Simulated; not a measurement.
Input (r2SCANh/def2-TZVPD):

Input:
```yaml
crystal:
  periodic: [false, false, false]
  atoms:
    - {symbol: I, position_ang: [0.00000000, 0.00000000, 0.00000000]}
basis:
  gaussian:
    orbitals: def2-TZVPD
hamiltonian:
  xc: {name: r2SCANh}
magnetization: {spin_polarized: true, initial_magnetization: 1}
scf: {lower_state_search: full}
```

End of the output:

```
integrals: 0.01 GiB planned
369 factors; their error is unknown
mean field: 0.17 GiB planned
mean field evaluation 1: about -8102.9614 eV, gradient 4.2e0 eV
mean field evaluation 2: about -8103.0650 eV, gradient 1.4e0 eV
mean field evaluation 4: about -8103.0729 eV, gradient 1.1e-1 eV
mean field evaluation 8: about -8103.1671 eV, gradient 2.9e-3 eV
mean field evaluation 16: about -8102.8728 eV, gradient 6.8e0 eV
mean field evaluation 32: about -8103.0668 eV, gradient 4.2e0 eV
mean field evaluation 64: about -8103.1671 eV, gradient 2.8e-3 eV
mean field -8103.16705713 eV, -297.7858968255 hartree, gradient 1.0e-5 eV, S^2 0.754757; 5 other end points of the search recorded, 0 dependent functions left out
reference -8103.16706651 eV, -297.7858971702 hartree; 13, 12 occupied and 46, 47 virtual orbitals, 369 factors
Total energy: -8103.16706651 eV, -297.7858971702 hartree
```
